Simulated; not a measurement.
Input for the program: R-CCSD(T)/cc-pV(D+d)Z on ClF, a point of a bond scan (R = 1.641 Å). Files ending in .json are basis or fitting sets from the Basis Set Exchange.

Input:
```yaml
crystal:
  periodic: [false, false, false]
  atoms:
    - {symbol: Cl, position_ang: [-0.00000000, -0.00000000, -0.56801217]}
    - {symbol: F, position_ang: [0.00000000, 0.00000000, 1.07291189]}
basis:
  gaussian:
    orbitals: cc-pV_D+d_Z.json
    pivot_positions_ang: [[-0.00000000, -0.00000000, -0.56801217], [0.00000000, 0.00000000, 1.07291189]]
magnetization: {spin_polarized: false}
correlation: {method: ccsd_t, electrons: outside_noble_gas}
scf: {lower_state_search: off}
output: {orbitals: {seedname: ./end}}
```

The head of its log:

```
Functional definition: HF
[...]
these checks for a lower state are left out or cut short: stability, starts, cluster_reference, orbital_swaps, neighbouring_geometries, increment
integrals: 0.01 GiB planned
392 factors; integrals over basis functions are off by at most 1.5e-4 eV
mean field: 0.06 GiB planned
mean field evaluation 1: about -15206.4279 eV, gradient 1.8e1 eV
mean field evaluation 2: about -15206.4289 eV, gradient 1.8e1 eV
mean field evaluation 4: about -15206.9976 eV, gradient 2.0e0 eV
mean field evaluation 8: about -15207.0048 eV, gradient 3.0e-3 eV
mean field -15207.00484719 eV, -558.8471204560 hartree, gradient 3.8e-6 eV, S^2 0.000000; 0 other end points of the search recorded, 0 dependent functions left out
6 core orbitals not correlated
reference -15207.00484719 eV, -558.8471204560 hartree; 7, 7 occupied and 24, 24 virtual orbitals, 392 factors
```

What total energy does the run end on?

-559.2019 hartree (reference determinant -558.8471, T1 diagnostic 0.010).
